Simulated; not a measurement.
in.yaml

```yaml
crystal:
  periodic: [false, false, false]
  atoms:
    - {symbol: Ga, position_ang: [0.000000, -0.073993, 1.754659]}
    - {symbol: N, position_ang: [0.000000, 0.618563, 0.000000]}
    - {symbol: Ga, position_ang: [0.000000, -0.073993, -1.754659]}
    - {symbol: H, position_ang: [0.000000, 1.640972, 0.000000]}
basis:
  gaussian: {orbitals: cc-pVDZ}
magnetization: {spin_polarized: false, initial_magnetization: 2}
hamiltonian: {pseudopotentials: {relativity: none}}
correlation: {active_space: {ras: {orbitals: [5, 2, 37], electrons: 12, max_holes: 2, max_particles: 2}, fixed_orbitals: true}}
```

```sh
$ dft run in.yaml --threads 1 --pin off --events-out ev --progress --plain --max-ram 2393MiB
```

The program prints:

```
828 factors; integrals over basis functions are off by at most 1.5e-3 eV
mean field evaluation 1: about -106159.0293 eV, gradient 3.3e1 eV
mean field evaluation 2: about -106159.0393 eV, gradient 3.3e1 eV
mean field evaluation 4: about -106161.9629 eV, gradient 2.6e0 eV
mean field evaluation 8: about -106161.9987 eV, gradient 1.9e-3 eV
mean field evaluation 16: about -106161.9987 eV, gradient 9.2e-4 eV
mean field evaluation 32: about -106159.0293 eV, gradient 3.3e1 eV
mean field evaluation 64: about -106161.1574 eV, gradient 1.2e0 eV
mean field evaluation 96: about -106161.3654 eV, gradient 2.0e0 eV
mean field evaluation 128: about -106161.7405 eV, gradient 1.9e-2 eV
mean field evaluation 160: about -106163.0938 eV, gradient 1.4e-1 eV
mean field evaluation 192: about -106161.1695 eV, gradient 5.3e-3 eV
mean field -106163.09834988 eV, -3901.4219044256 hartree, gradient 5.2e-6 eV, S^2 2.000000; 18 other end points of the search recorded, 0 dependent functions left out
reference -106163.09834988 eV, -3901.4219044256 hartree; 36, 34 occupied and 37, 39 virtual orbitals, 828 factors
state -106169.62764045 eV, -3901.6618514283 hartree
Total energy: -106169.62764045 eV, -3901.6618514283 hartree
```

Natural occupations: 1.9827 1.9672 1.9598 1.9572 1.9443 0.9987 0.9933 0.0318 0.0237 0.0214 0.0196 0.0184 0.0165 0.0077 0.0070 0.0065 0.0056 0.0054 0.0045 0.0036 0.0031 0.0028 0.0027 0.0022.

Ran on 1 thread of Arm Neoverse V1, shared host: 33 s wall, 0.19 GiB peak host memory.
